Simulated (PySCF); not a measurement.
Borole, C4H5B.
SMILES with atom numbers: `[BH:1]1[CH:2]=[CH:3][CH:4]=[CH:5]1` (hydrogens: H6 on B1; H7 on C2; H8 on C3; H9 on C4; H10 on C5)

Structure used (PBE0-D3(BJ)/def2-SVP), in Å, numbered top down from 1:
```xyz
10
C4H5B angstrom
B     -0.0817    1.2847    0.1124
C     -1.2622    0.2609   -0.1465
C     -0.6863   -0.9541   -0.1891
C      0.8084   -0.8747    0.0133
C      1.2248    0.3924    0.1889
H     -0.1609    2.4844    0.2329
H     -2.3334    0.4279   -0.2710
H     -1.1959   -1.9108   -0.3492
H      1.4377   -1.7716    0.0107
H      2.2673    0.6704    0.3524
```

Computed, not measured: TDDFT PBE0/def2-SVPD, vertical, gas phase, core orbitals frozen in the response in PySCF.

Transition dipole moments from the ground state, in atomic units and in the frame of the coordinates above (overall signs are arbitrary), for the states with f of 0.002 or more among the lowest 10:

```json
{"state": "S1", "E (eV)": "2.390", "μx": "-0.237", "μy": "-0.013", "μz": "-0.032"}
{"state": "S5", "E (eV)": "5.941", "μx": "0.041", "μy": "-0.618", "μz": "-0.056"}
{"state": "S9", "E (eV)": "7.257", "μx": "0.065", "μy": "0.044", "μz": "-0.499"}
{"state": "S10", "E (eV)": "7.611", "μx": "0.952", "μy": "0.050", "μz": "0.128"}
```

(1) Work out the oscillator strengths.

(2) The point group is C2v. Which irreducible representation does each state belong to?

(3) All atoms lie in one plane. Which transitions are polarised in it and which across it?

(4) Which bond between heavy atoms lies closest to the direction of the S10 transition dipole?

(5) What angle do the transition dipoles of S9 and S10 make?

(6) How is the summed strength of these states shared among x, y and z?

(7) What peak molar absorption coefficient would the strongest computed level give as a lone Gaussian band 0.4 eV wide at half height?

Results:

(1) f = (2/3) ΔE |μ|² with ΔE in hartree (27.2114 eV).

```json
{"state": "S1", "|μ|² (au)": "0.057", "|μ| (D)": "0.61", "f": "0.003"}
{"state": "S5", "|μ|² (au)": "0.387", "|μ| (D)": "1.58", "f": "0.056"}
{"state": "S9", "|μ|² (au)": "0.255", "|μ| (D)": "1.28", "f": "0.045"}
{"state": "S10", "|μ|² (au)": "0.925", "|μ| (D)": "2.44", "f": "0.173"}
```

(2) Polarised along the twofold axis, so A1: S5. Polarised across the twofold axis, so B1 or B2: S1, S9 and S10. Which of B1 and B2 hangs on the choice of axes; S1 and S10 take one label and S9 the other.

(3) In the plane: S1, S5 and S10. Perpendicular: S9. 

(4) C3–C4, at 0° from it; next B1–C5 and B1–C2 at 37°.

(5) |cos θ| = |μa·μb| / (|μa| |μb|) = 0.00, so θ ≈ 90° (taken between 0 and 90°, since the signs are arbitrary).

(6) (2/3) Σ ΔE μα² gives 0.173 for x, 0.056 for y and 0.048 for z, 0.278 in all.

(7) ε(max) = 2.175×10⁸ f / FWHM, with the width in cm⁻¹. S10: 2.175×10⁸ × 0.1725 / 3226 ≈ 12000 L mol⁻¹ cm⁻¹.

All these states lie below the vertical ionisation energy of 8.78 eV (ΔSCF).

Hardware: an x86-64 server with one thread, shared host. Cost: 16 s.
